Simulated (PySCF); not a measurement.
Isomers of C4H8NP.

All values: PBE0/pcSseg-1 (PySCF) at GFN2-xTB geometries, gas phase, one conformer each.

**Question.** Rank by the lowest IAO charge on any atom, highest value first.
A. `[CH3:1][PH:2][CH2:3][CH2:4][C:5]#[N:6]` with C1–P2–C3–C4 171°, P2–C3–C4–C5 178°
B. `[CH3:1][N:2]([CH3:3])[P:4]1[CH:5]=[CH:6]1` with C1–N2–P4–C5 -91°
C. `[CH:1]#[C:2][CH2:3][P:4]([CH3:5])[NH2:6]` with C2–C3–P4–C5 -172°, C3–P4–N6–H 65° and -177°
D. `[CH3:1][CH2:2][N:3]([CH3:4])[C:5]#[P:6]` with C1–C2–N3–C4 161°

**Answer.** D (-0.423 e), B (-0.468 e), A (-0.605 e), C (-0.782 e).

**Question.** Rank by the highest IAO charge on any atom, lowest value first.
A. `[CH3:1][CH2:2][N:3]([CH3:4])[C:5]#[P:6]` with C1–C2–N3–C4 161°
B. `[CH:1]#[C:2][CH2:3][P:4]([CH3:5])[NH2:6]` with C2–C3–P4–C5 -172°, C3–P4–N6–H 65° and -177°
C. `[CH3:1][C:2]1=[C:3]([CH3:4])[P:5]1[NH2:6]` with C3–P5–N6–H -102° and 139°
D. `[CH3:1][N:2]([CH3:3])[P:4]1[CH:5]=[CH:6]1` with C1–N2–P4–C5 -91°
E. `[CH3:1][PH:2][CH2:3][CH2:4][C:5]#[N:6]` with C1–P2–C3–C4 171°, P2–C3–C4–C5 178°

**Answer.** A (+0.170 e), E (+0.343 e), C (+0.477 e), D (+0.529 e), B (+0.643 e).

**Question.** Rank by LUMO energy, lowest first.
A. `[CH3:1][CH2:2][N:3]([CH3:4])[C:5]#[P:6]` with C1–C2–N3–C4 161°
B. `[CH3:1][N:2]([CH3:3])[P:4]1[CH:5]=[CH:6]1` with C1–N2–P4–C5 -91°
C. `[CH:1]#[C:2][CH2:3][P:4]([CH3:5])[NH2:6]` with C2–C3–P4–C5 -172°, C3–P4–N6–H 65° and -177°
D. `[CH3:1][PH:2][CH2:3][CH2:4][C:5]#[N:6]` with C1–P2–C3–C4 171°, P2–C3–C4–C5 178°

**Answer.** A (-0.80 eV), B (-0.18 eV), D (0.20 eV), C (0.64 eV).

All values together:

```csv
SMILES,μ (D),HOMO (eV),LUMO (eV),lowest IAO charge (e),highest IAO charge (e),lowest Hirshfeld charge (e),highest Hirshfeld charge (e)
C#CCP(C)N,0.89,-6.07,0.64,-0.782 (N),+0.643 (P),-0.275 (N),+0.187 (P)
CCN(C)C#P,3.58,-5.77,-0.80,-0.423 (C),+0.170 (H),-0.120 (C),+0.055 (H)
CPCCC#N,3.74,-7.35,0.20,-0.605 (C),+0.343 (P),-0.234 (N),+0.117 (P)
CN(C)P1C=C1,0.97,-5.79,-0.18,-0.468 (N),+0.529 (P),-0.154 (N),+0.137 (P)
CC1=C(C)P1N,0.79,-6.04,0.64,-0.794 (N),+0.477 (P),-0.303 (N),+0.102 (H)
```

Conformers: `[CH:1]#[C:2][CH2:3][P:4]([CH3:5])[NH2:6]` with C2–C3–P4–C5 -172°, C3–P4–N6–H 65° and -177°; `[CH3:1][CH2:2][N:3]([CH3:4])[C:5]#[P:6]` with C1–C2–N3–C4 161°; `[CH3:1][PH:2][CH2:3][CH2:4][C:5]#[N:6]` with C1–P2–C3–C4 171°, P2–C3–C4–C5 178°; `[CH3:1][N:2]([CH3:3])[P:4]1[CH:5]=[CH:6]1` with C1–N2–P4–C5 -91°; `[CH3:1][C:2]1=[C:3]([CH3:4])[P:5]1[NH2:6]` with C3–P5–N6–H -102° and 139°.

Timing: 5 timed runs behind this (PBE0/pcSseg-1 NMR shielding; inputs of 14 atoms) needed 12 to 58 s of wall time each (median 15 s), on one thread of Arm Neoverse V1 (where recorded). Some hosts were shared, so the times are rough.
